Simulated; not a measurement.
Isomers of C$_{4}$H$_{6}$F$_{2}$, relaxed with PBE0-D4/def2-TZVP; electronic energies, one conformer each and not always the lowest. Functionals use def2-TZVPP; CBS adds triple-zeta CCSD(T) − MP2 to the MP2 limit of def2-TZVPP and def2-QZVPP.

Question: Order them by energy at frozen-core CCSD(T)/CBS, lowest first. (An estimate is asked.)
A. `C[C@@]1(F)C[C@H]1F`
B. `C/C=C/C(F)F`
C. `CC/C(F)=C\F`
D. `C/C=C(\F)CF`

Answer: B (0.0 kJ/mol), D (28.9 kJ/mol), C (41.2 kJ/mol), A (65.4 kJ/mol).

Question: How do ωB97M-V, B3LYP-D4, B3LYP, r2SCAN-D4 place them (kJ/mol, against `C/C=C/C(F)F`)? (An estimate is asked.)

Answer: The calculation gave: 
```tsv
isomer	ωB97M-V	B3LYP-D4	B3LYP	r2SCAN-D4
`C[C@@]1(F)C[C@H]1F`	55.7	68.7	70.5	56.3
`CC/C(F)=C\F`	38.3	36.9	37.8	37.7
`C/C=C(\F)CF`	27.3	24.9	25.2	26.2
```

B3LYP here is the variant with VWN-RPA as its local correlation; programs differ in this.

Wall times of runs on species here (12 atoms): PBE0-D4/def2-TZVPP single point (4 runs), 3 to 4.9 s each; CCSD(T)/def2-TZVPP single point (4 runs), 5.2 to 8.4 min each. They ran on 4 threads of Arm Neoverse V1 (where recorded). Some hosts were shared, and the program was a development build.
